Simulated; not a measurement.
# AlH₂− (singlet): trial inputs and their diagnosis at distance Al1–H2 = 1.328 Å

2 inputs are run for AlH₂− (singlet) as typed; the log has to tell whether the result can be used and what must change.

Computed with an electronic-structure code, Gaussian basis. Level: the settings change from run to run.

17 further runs of the same task are left out: 13 that didn't finish, 4 set aside as unsound or not needed.

### 1 What is computed

The geometry derives from a PBE0/def2-TZVPD stationary point (not a proven minimum). One bond is set to the value named and the two fragments are kept rigid.

3 atoms, charge -1, spin multiplicity 1.

Atoms are counted from 1 here; the program's logs count them from 0.

Bond lengths: Al1–H2 1.328 Å, Al1–H3 1.697 Å. Angles: H2–Al1–H3 93.2°.

### 2 Try 1

Input file in.yaml:

```yaml
crystal:
  periodic: [false, false, false]
  atoms:
    - {symbol: Al, position_ang: [0.000000, -0.072240, -0.009315]}
    - {symbol: H, position_ang: [0.000000, 0.840196, -0.974221]}
    - {symbol: H, position_ang: [0.000000, 1.093601, 1.223565]}
basis:
  gaussian: {orbitals: aug-cc-pVDZ}
total_charge: -1
correlation: {method: fic_mrcisd_q, electrons: all, active_space: {window: {electrons: 2, orbitals: 2}, places: [1, 2]}}
```

Run with:

```sh
dft run in.yaml --threads 1 --pin off --events-out ev --progress --plain --max-ram 2393MiB
```

Standard output:

```text
Error: invalid value for `correlation.active_space`: name one of window, places and ras
```

Wall time 0.03 s (1 thread of Arm Neoverse V1, shared host).

**Diagnosis.** The run was refused. The active space is defined twice. To mend it, keep one definition.

### 3 Try 2

Input file in.yaml:

```yaml
crystal:
  periodic: [false, false, false]
  atoms:
    - {symbol: Al, position_ang: [0.000000, -0.072240, -0.009315]}
    - {symbol: H, position_ang: [0.000000, 0.840196, -0.974221]}
    - {symbol: H, position_ang: [0.000000, 1.093601, 1.223565]}
basis:
  gaussian: {orbitals: 6-31G}
total_charge: -1
hamiltonian: {xc: pbe0}
correlation: {method: fic_mrcisd_q, electrons: valence, active_space: {window: {electrons: 2, orbitals: 2}}}
```

Launched as before.

Standard output:

```text
Error: invalid value for `correlation.active_space`: it starts from restricted Hartree–Fock orbitals; set hamiltonian.xc: hf without magnetization.spin_polarized
```

Wall time 0.03 s (1 thread of Arm Neoverse V1, shared host).

What is wrong: The run was refused. An active space is asked on a functional's orbitals. Cure: start from Hartree-Fock.

### 4 How the runs ended

| try | level | ended | cause | time |
| --- | --- | --- | --- | --- |
| 1 | MRCISD+Q(2,2)/aug-cc-pVDZ | refused | the active space is defined twice | 0.03 s |
| 2 | MRCISD+Q(2,2)/6-31G | refused | an active space is asked on a functional's orbitals | 0.03 s |

2 refused.
